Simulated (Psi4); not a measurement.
CH3Cl, triplet, at the geometry of the source list (a higher spin typed on purpose: for a closed-shell molecule this is an excited state); HF/STO-3G (Psi4).

Psi4 was given this input:
```
memory 2 GB

molecule mol {
0 3
  C    -0.149500   -0.008000   -0.003900
  Cl    1.620700    0.086600    0.042100
  H    -0.435900   -0.647800   -0.832500
  H    -0.493700   -0.425300    0.937000
  H    -0.541500    0.994500   -0.142800
}

set basis sto-3g
set reference uhf

energy('scf')
print_variables()
```

Task: Write the output that Psi4 gives for this input, abridged.

Result: 
```
   => Loading Basis Set <=

    Name: STO-3G
    Role: ORBITAL
    Keyword: BASIS

         ---------------------------------------------------------
                                   SCF
               by Justin Turney, Rob Parrish, Andy Simmonett
                          and Daniel G. A. Smith
                              UHF Reference
         ---------------------------------------------------------

  ==> Geometry <==

    Molecular point group: c1
    Full point group: C1

    Geometry (in Angstrom), charge = 0, multiplicity = 3:

       Center              X                  Y                   Z               Mass
    ------------   -----------------  -----------------  -----------------  -----------------
         C           -1.217612058578    -0.065070509046    -0.031640036538    12.000000000000
         CL           0.552587941422     0.029529490954     0.014359963462    34.968852682000
         H           -1.504012058578    -0.704870509046    -0.860240036538     1.007825032230
         H           -1.561812058578    -0.482370509046     0.909259963462     1.007825032230
         H           -1.609612058578     0.937429490954    -0.170540036538     1.007825032230

  Running in c1 symmetry.

  Rotational constants: A =      5.25335  B =      0.44902  C =      0.44902 [cm^-1]
  Rotational constants: A = 157491.37396  B =  13461.23847  C =  13461.21360 [MHz]
  Nuclear repulsion =   51.576487741635169

  Charge       = 0
  Multiplicity = 3
  Electrons    = 26
  Nalpha       = 14
  Nbeta        = 12

  ==> Algorithm <==

  SCF Algorithm Type is DF.
  DIIS enabled.
  MOM disabled.
  Fractional occupation disabled.
  Guess Type is SAD.
  Energy threshold   = 1.00e-06
  Density threshold  = 1.00e-06
  Integral threshold = 1.00e-12

  ==> Primary Basis <==

  Basis Set: STO-3G
    Blend: STO-3G
    Number of shells: 11
    Number of basis functions: 17
    Number of Cartesian functions: 17
    Spherical Harmonics?: true
    Max angular momentum: 1

   => Loading Basis Set <=

    Name: (STO-3G AUX)
    Role: JKFIT
    Keyword: DF_BASIS_SCF

  ==> Integral Setup <==

  SCF_SUBTYPE=INCORE selected. In-core MEM_DF algorithm will be used.
  Using in-core AOs.

  ==> MemDFJK: Density-Fitted J/K Matrices <==

    J tasked:                   Yes
    K tasked:                   Yes
    wK tasked:                   No
    Algorithm:                 Core
    Schwarz Cutoff:           1E-12
    Mask sparsity (%):       0.6920
[...]
   @DF-UHF iter   8:  -493.40559678863008   -2.70460e-07   5.29552e-06 DIIS
   @DF-UHF iter   9:  -493.40559680257417   -1.39441e-08   1.94446e-06 DIIS
   @DF-UHF iter  10:  -493.40559680536654   -2.79238e-09   5.44411e-07 DIIS
  Energy and wave function converged.

  ==> Post-Iterations <==

   @Spin Contamination Metric:   6.661451204E-03
   @S^2 Expected:                2.000000000E+00
   @S^2 Observed:                2.006661451E+00
   @S   Expected:                1.000000000E+00
   @S   Observed:                1.000000000E+00

    Orbital Energies [Eh]
    ---------------------

    Alpha Occupied:

[...]
    Alpha Virtual:

[...]
    Beta Occupied:

[...]
    Beta Virtual:

[...]
    Final Occupation by Irrep:
              A
    DOCC [    12 ]
    SOCC [     2 ]
    NA   [    14 ]
    NB   [    12 ]

  @DF-UHF Final Energy:  -493.40559680536654

   => Energetics <=

    Nuclear Repulsion Energy =             51.5764877416351695
    One-Electron Energy =                -783.8840304815059881
    Two-Electron Energy =                 238.9019459345042549
    Total Energy =                       -493.4055968053664856

  UHF NO Occupations:
  HONO-2 :   12  A 1.9984452
  HONO-1 :   13  A 1.0000000
  HONO-0 :   14  A 1.0000000
  LUNO+0 :   15  A 0.0015548
  LUNO+1 :   16  A 0.0009502
  LUNO+2 :   17  A 0.0008277

Computation Completed

Properties will be evaluated at   0.000000,   0.000000,   0.000000 [a0]

Properties computed using the SCF density matrix

 Multipole Moments:

 ------------------------------------------------------------------------------------
     Multipole            Electronic (a.u.)      Nuclear  (a.u.)        Total (a.u.)
 ------------------------------------------------------------------------------------

 L = 1.  Multiply by 2.5417464519 to convert [e a0] to [Debye]
 Dipole X            :          5.2374141           -4.8889360            0.3484781
 Dipole Y            :          0.2910015           -0.2612230            0.0297785
 Dipole Z            :          0.1134190           -0.1270670           -0.0136480
 Magnitude           :                                                    0.3500143

 ------------------------------------------------------------------------------------

  Variable Map:
  ----------------------------------------------------------------------------
[...]
  Array Variable Map:
  ----------------------------------------------------------------------------
[...]
[...]
```
